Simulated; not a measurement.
Starting geometry of a relaxation: [hydrogen isocyanide]+ (intended: bonds C1–N2, N2–H3), positions of C1 and N2 exchanged.

```xyz
3

C     -0.0527    -0.0090     0.0000
N      1.0888     0.1869     0.0000
H     -1.0362    -0.1779     0.0000
```
Charge +1, spin multiplicity 2.

Problem. What does the optimisation end at, by frozen-core MP2/def2-TZVP, unrestricted?

Solution. After 8 energy evaluations the energy has fallen by 6.86 kcal/mol and it keeps the bonding that the shown geometry already has, which is not the intended one. The end point (C∞v): minimum.

Final geometry:
```xyz
3

C     -0.0328    -0.0056     0.0000
N      1.1427     0.1961     0.0000
H     -1.1100    -0.1906     0.0000
```

Another start of this set ends 19.7 kcal/mol lower at this level (the intended structure, bonds C1–N2, N2–H3; C∞v). At the end point <S²> of the reference = 0.77. Bonds are judged by distance (1.2 times the sum of covalent radii, 1.32 for bridging hydrogen, 1.5 where pieces are held stiffly; atoms across a flat four-ring of two O, N, S or halogen bridges, and doubly bridged s-block atoms, are not joined).
